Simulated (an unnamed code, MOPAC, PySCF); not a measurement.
Pair of molecules: C2H4 (SMILES C=C) (first 6 atoms) with C2H4 (SMILES C=C); geometry from B3LYP-D3(BJ)/def2-TZVP, rigid monomers moved along the line of their centres of mass till H5···H12 is 3.44 Å.
(charge 0, multiplicity 1):
```xyz
12

C      0.7226     0.1054     0.5433
C     -0.5615    -0.2180     0.4987
H      1.3121     0.2184    -0.3585
H      1.2377     0.2709     1.4817
H     -1.1537    -0.3316     1.3985
H     -1.0740    -0.3826    -0.4415
C     -0.2858     0.7290     5.2895
C      0.0369    -0.5549     5.3416
H     -0.3857     1.2552     4.3480
H     -0.4636     1.3075     6.1881
H      0.1361    -1.0785     6.2848
H      0.2152    -1.1361     4.4449
```

Monomers are frozen at their geometry in the pair; levels with a basis set take the counterpoise correction. Rows marked so take none.

Correlated levels freeze the cores. Rows in 6-31G*, STO-3G carry no dispersion term and start afresh at each structure (6-31G* with six Cartesian d functions). MP2/6-31G* freezes PySCF's default core. The state that AM1, PM3, PM6 reach isn't checked.

Programs: unnamed code; MOPAC for AM1, PM3, PM6 (differences of heats of formation); PySCF for 6-31G* rows, STO-3G rows, the dispersion terms. Each number belongs to the level named beside it.

Other levels give for the interaction energy: PBE/def2-TZVPPD -1.2; B3LYP/def2-TZVPPD 0.3; B3LYP-D3(BJ)/def2-TZVPPD -2.2; wB97M-V/def2-TZVPPD -2.1; CCSD(T)/aug-cc-pVDZ -2.1 kJ/mol.

### Question
What do these common cheap choices give for the same quantity: AM1, PM3, PM6, HF/STO-3G (no counterpoise), HF/6-31G*, BP86/6-31G* (no counterpoise), B3LYP/6-31G*, MP2/6-31G*?

### Answer
AM1 0.1; PM3 -0.8; PM6 -0.4; HF/STO-3G (no counterpoise) -0.1; HF/6-31G* -0.3; BP86/6-31G* (no counterpoise) 0.5; B3LYP/6-31G* 0.2; MP2/6-31G* -1.0 kJ/mol. They span -1.0 to 0.5 kJ/mol.
